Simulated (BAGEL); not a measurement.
# NEVPT2(9,8)/6-31G(d) (density fitting with qzvpp-jkfit, spherical functions) run of MgCl (SMILES [Mg][Cl])

Aim: the vertical ionisation energy of MgCl at NEVPT2(9,8)/6-31G* (density fitting with qzvpp-jkfit, spherical functions), from 2 runs. 

Program for the calculation: BAGEL 1.2.2.

4 further runs of the same task are left out: 4 set aside as unsound or not needed. Runs told in other sessions of the task aren't counted.

### 1 The molecule

MgCl has 2 atoms, charge 0, and is taken as a doublet. SMILES: `[Mg][Cl]`. The coordinates come from a PBE0-D4/def2-TZVP relaxation.

Bond lengths: Mg1–Cl2 2.210 Å.

### 2 The energy at NEVPT2(9,8)/6-31G(d) (density fitting with qzvpp-jkfit, spherical functions)

job.json reads:

```json
{ "bagel": [

{
  "title": "molecule",
  "basis": "6-31gs.json",
  "df_basis": "qzvpp-jkfit",
  "angstrom": "true",
  "geometry": [
    { "atom": "Mg", "xyz": [       0.955300,      -0.365300,       0.475300 ] },
    { "atom": "Cl", "xyz": [      -0.925900,       0.305200,      -0.471200 ] }
  ]
},

{ "title": "hf", "charge": 1 },

{ "title": "casscf", "nstate": 1, "nact": 8, "nclosed": 10, "nspin": 1, "maxiter": 200, "natocc": "true" },

{ "title": "nevpt2", "nstate": 1, "nact": 8, "nclosed": 10, "nspin": 1, "maxiter": 200, "natocc": "true", "ncore": 6 },

{ "title": "print", "file": "orbitals.molden", "orbitals": "true" }

]}
```

The basis set 6-31G* is read from a file made from the Basis Set Exchange's data (not shown).

Started as:

```sh
$ BAGEL_NUM_THREADS=1 BAGEL job.json > job.out
```

Log:

```text
* using 1 threads per process

  ===============================================================
  ===============================================================

  *** Geometry ***

  { "atom" : "Mg", "xyz" : [      1.805255,     -0.690317,      0.898187 ] },
  { "atom" : "Cl", "xyz" : [     -1.749697,      0.576744,     -0.890439 ] },

  Number of auxiliary basis functions:      240

  Since a DF basis is specified, we compute 2- and 3-index integrals:
    o Being stored without compression. Storage requirement is 0.002 GB

  Number of basis functions:       36
  Number of electrons      :       29

    * METHOD: MOLECULE                             0.04

  *** RHF ***

  === Nuclear Repulsion ===
    48.8458973309

      * DIIS with orbital gradients will be used.

  === RHF iteration (6-31gs.json) ===
      0       -658.81650651          0.01472853           0.01
      1       -658.85630241          0.00570662           0.01
      2       -658.86244146          0.00083451           0.01
      3       -658.86267425          0.00024975           0.01
      4       -658.86269694          0.00009444           0.00
      5       -658.86270210          0.00002743           0.00
      6       -658.86270248          0.00000450           0.01
      7       -658.86270249          0.00000064           0.01
      8       -658.86270249          0.00000018           0.01
      9       -658.86270249          0.00000005           0.01
     10       -658.86270249          0.00000001           0.01
    * SCF iteration converged.

    * Permanent dipole moment:
           (   -3.918050,     1.396477,    -1.971313) a.u.

    * METHOD: HF                                   0.09

  ---------------------------
      CASSCF calculation
  ---------------------------

    * nstate   :      1
    * nclosed  :     10
    * nact     :      8
    * nvirt    :     18
  === CASSCF iteration (6-31gs.json) ===

    * Using the second-order algorithm

      0  0      -659.14193923     1.01e-02      0.03

      1  0      -659.16039168     3.08e-03      0.05

      2  0      -659.17818764     9.98e-04      0.05

      3  0      -659.18091900     3.79e-04      0.06

      4  0      -659.18105965     2.00e-04      0.06

      5  0      -659.18107142     6.53e-05      0.06

      6  0      -659.18108400     5.49e-05      0.06

      7  0      -659.18112911     1.09e-04      0.06

      8  0      -659.18133544     2.44e-04      0.06

      9  0      -659.18252489     6.01e-04      0.06

     10  0      -659.18685988     1.05e-03      0.05

     11  0      -659.19022457     9.27e-04      0.05

     12  0      -659.19096275     4.63e-04      0.06

     13  0      -659.19106078     1.82e-04      0.06

     14  0      -659.19107304     6.51e-05      0.06

     15  0      -659.19107466     2.27e-05      0.06

     16  0      -659.19107488     8.01e-06      0.06

     17  0      -659.19107492     2.89e-06      0.06

     18  0      -659.19107492     1.06e-06      0.06

     19  0      -659.19107492     3.96e-07      0.06

     20  0      -659.19107492     1.49e-07      0.06

     21  0      -659.19107492     5.66e-08      0.06

     22  0      -659.19107492     2.15e-08      0.05

     23  0      -659.19107492     8.23e-09      0.05

    * Second-order optimization converged. *

     guess   0:   closed 1111....             open ....1...

  === FCI iteration ===

      0  0      -659.14464236     5.21e-03      0.00
      1  0      -659.18965160     1.13e-03      0.00
      2  0      -659.19103649     1.85e-04      0.00
      3  0      -659.19107276     3.90e-05      0.00
      4  0      -659.19107480     9.19e-06      0.00
      5  0      -659.19107491     2.35e-06      0.00
      6  0      -659.19107492     5.91e-07      0.00
      7  0      -659.19107492     1.42e-07      0.00
      8  0      -659.19107492     4.19e-08      0.00
      9  0      -659.19107492     9.79e-09      0.00
     10  0      -659.19107492     1.64e-09      0.00
     11  0      -659.19107492     3.41e-10      0.00
     12  0 *    -659.19107492     6.79e-11      0.00

     * ci vector, state   0, <S^2> = 0.7500
       2222a...    -0.9897287993
       222.a2..    -0.0518539426

    * METHOD: CASSCF                               1.38

    * freezing 6 orbitals

  === DF-NEVPT2 calculation ===

    * 3-index integral transformation done
    * assembly done

      NEVPT2 correlation energy:   -0.0904020909      0.02

          (+0)     -0.0018168475
          (+0)'    -0.0002632442
          (+1)     -0.0007581775
          (+1)'    -0.0000176569
          (+2)     -0.0000635699
          (-1)     -0.0005358784
          (-1)'    -0.0303745583
          (-2)     -0.0565721582

      NEVPT2 total energy:       -659.2814770120

    * METHOD: NEVPT2                               5.92

    * METHOD: PRINT                                0.00

  ===============================================================
```

Run time: 7.8 s. Hardware: 1 thread of Arm Neoverse V2, shared host; peak memory 0.53 GiB.

### 3 The singlet cation at the same level

calc.json reads:

```json
{ "bagel" : [

{
  "title" : "molecule",
  "basis" : "6-31gs.json",
  "df_basis" : "qzvpp-jkfit",
  "angstrom" : true,
  "geometry" : [
    { "atom" : "Mg", "xyz" : [    0.955300,   -0.365300,    0.475300 ] },
    { "atom" : "Cl", "xyz" : [   -0.925900,    0.305200,   -0.471200 ] }
  ]
},
{ "title" : "hf", "charge" : 1 },
{ "title" : "nevpt2", "nstate" : 1, "nact" : 8, "nclosed" : 10, "charge" : 1, "maxiter" : 200, "natocc" : true, "ncore" : 6 },
{ "title" : "print", "file" : "orbitals.molden", "orbitals" : true }

]}
```

The basis set 6-31G* is read from a file made from the Basis Set Exchange's data (not shown).

Started as:

```sh
$ BAGEL_NUM_THREADS=1 BAGEL calc.json > calc.out
```

Log:

```text
* using 1 threads per process

  ===============================================================
  ===============================================================

  *** Geometry ***

  { "atom" : "Mg", "xyz" : [      1.805255,     -0.690317,      0.898187 ] },
  { "atom" : "Cl", "xyz" : [     -1.749697,      0.576744,     -0.890439 ] },

  Number of auxiliary basis functions:      240

  Since a DF basis is specified, we compute 2- and 3-index integrals:
    o Being stored without compression. Storage requirement is 0.002 GB

  Number of basis functions:       36
  Number of electrons      :       29

    * METHOD: MOLECULE                             0.04

  *** RHF ***

  === Nuclear Repulsion ===
    48.8458973309

      * DIIS with orbital gradients will be used.

  === RHF iteration (6-31gs.json) ===
      0       -658.81650651          0.01472853           0.01
      1       -658.85630241          0.00570662           0.01
      2       -658.86244146          0.00083451           0.01
      3       -658.86267425          0.00024975           0.01
      4       -658.86269694          0.00009444           0.01
      5       -658.86270210          0.00002743           0.01
      6       -658.86270248          0.00000450           0.01
      7       -658.86270249          0.00000064           0.01
      8       -658.86270249          0.00000018           0.01
      9       -658.86270249          0.00000005           0.01
     10       -658.86270249          0.00000001           0.01
    * SCF iteration converged.

    * Permanent dipole moment:
           (   -3.918050,     1.396477,    -1.971313) a.u.

    * METHOD: HF                                   0.10

    * freezing 6 orbitals
  ---------------------------
      CASSCF calculation
  ---------------------------

    * nstate   :      1
    * nclosed  :     10
    * nact     :      8
    * nvirt    :     18
  === CASSCF iteration (6-31gs.json) ===

    * Using the second-order algorithm

      0  0      -658.86756022     2.12e-03      0.05

      1  0      -658.89599179     3.39e-03      0.07

      2  0      -658.91194219     1.20e-03      0.07

      3  0      -658.91854572     5.58e-04      0.06

      4  0      -658.91916607     3.14e-04      0.06

      5  0      -658.91922133     1.28e-04      0.07

      6  0      -658.91924042     6.08e-05      0.07

      7  0      -658.91924988     3.67e-05      0.07

      8  0      -658.91925534     2.61e-05      0.07

      9  0      -658.91925918     2.10e-05      0.06

     10  0      -658.91926267     1.93e-05      0.06

     11  0      -658.91926674     2.04e-05      0.07

     12  0      -658.91927226     2.37e-05      0.07

     13  0      -658.91928043     2.90e-05      0.07

     14  0      -658.91929323     3.67e-05      0.07

     15  0      -658.91931431     4.80e-05      0.07

     16  0      -658.91935117     6.52e-05      0.07

     17  0      -658.91942036     9.25e-05      0.06

     18  0      -658.91956076     1.38e-04      0.07

     19  0      -658.91986311     2.11e-04      0.06

     20  0      -658.92049160     3.12e-04      0.07

     21  0      -658.92150906     4.02e-04      0.07

     22  0      -658.92254472     4.36e-04      0.07

     23  0      -658.92321956     4.13e-04      0.07

     24  0      -658.92356525     3.46e-04      0.07

     25  0      -658.92372969     2.63e-04      0.07

     26  0      -658.92380683     1.89e-04      0.07

     27  0      -658.92384292     1.31e-04      0.07

     28  0      -658.92385974     8.95e-05      0.07

     29  0      -658.92386757     6.07e-05      0.07

     30  0      -658.92387119     4.10e-05      0.07

     31  0      -658.92387287     2.77e-05      0.07

     32  0      -658.92387364     1.87e-05      0.07

     33  0      -658.92387400     1.27e-05      0.07

     34  0      -658.92387416     8.57e-06      0.07

     35  0      -658.92387424     5.80e-06      0.07

     36  0      -658.92387427     3.93e-06      0.07

     37  0      -658.92387429     2.66e-06      0.07

     38  0      -658.92387430     1.80e-06      0.07

     39  0      -658.92387430     1.22e-06      0.07

     40  0      -658.92387430     8.29e-07      0.07

     41  0      -658.92387430     5.62e-07      0.07

     42  0      -658.92387430     3.81e-07      0.07

     43  0      -658.92387430     2.59e-07      0.07

     44  0      -658.92387430     1.75e-07      0.07

     45  0      -658.92387430     1.19e-07      0.06

     46  0      -658.92387430     8.07e-08      0.06

     47  0      -658.92387430     5.47e-08      0.06

     48  0      -658.92387430     3.71e-08      0.06

     49  0      -658.92387430     2.52e-08      0.06

     50  0      -658.92387430     1.71e-08      0.06

     51  0      -658.92387430     1.16e-08      0.06

     52  0      -658.92387430     7.89e-09      0.06

    * Second-order optimization converged. *

     guess   0:   closed 1111....             open ........

  === FCI iteration ===

      0  0      -658.86165852     5.07e-03      0.00
      1  0      -658.91957276     1.50e-03      0.00
      2  0      -658.92356694     4.02e-04      0.00
      3  0      -658.92384954     1.15e-04      0.00
      4  0      -658.92387241     2.97e-05      0.00
      5  0      -658.92387414     9.45e-06      0.00
      6  0      -658.92387429     2.18e-06      0.00
      7  0      -658.92387430     4.79e-07      0.00
      8  0      -658.92387430     1.27e-07      0.00
      9  0      -658.92387430     2.45e-08      0.00
     10  0      -658.92387430     4.42e-09      0.00
     11  0      -658.92387430     9.48e-10      0.00
     12  0      -658.92387430     1.81e-10      0.00
     13  0 *    -658.92387430     3.45e-11      0.00

     * ci vector, state   0, <S^2> = -0.0000
       2222....    -0.9833494922
       222.2...     0.0866215309

  === DF-NEVPT2 calculation ===

    * 3-index integral transformation done
    * assembly done

      NEVPT2 correlation energy:   -0.0845259041      0.02

          (+0)     -0.0019089747
          (+0)'    -0.0002280425
          (+1)     -0.0007695257
          (+1)'    -0.0000483293
          (+2)     -0.0000903097
          (-1)     -0.0002297048
          (-1)'    -0.0415442525
          (-2)     -0.0397067648

      NEVPT2 total energy:       -659.0084002055

    * METHOD: NEVPT2                               9.87

    * METHOD: PRINT                                0.00

  ===============================================================
```

Run time: 10 s. Hardware: 1 thread of Arm Neoverse V2, shared host; peak memory 0.54 GiB.

### 4 Summary of results

At NEVPT2(9,8)/6-31G* (density fitting with qzvpp-jkfit, spherical functions), 6 core orbitals frozen:

| quantity | value |
| --- | --- |
| doublet MgCl: total energy | -659.28148 Eh |
| singlet cation: total energy | -659.00840 Eh |
| vertical ionisation energy (to the singlet cation) | 7.431 eV |

**Reading.** Removing an electron at fixed nuclei costs 7.43 eV (717 kJ/mol). Only the singlet of the ionised species was computed; a triplet could lie lower.
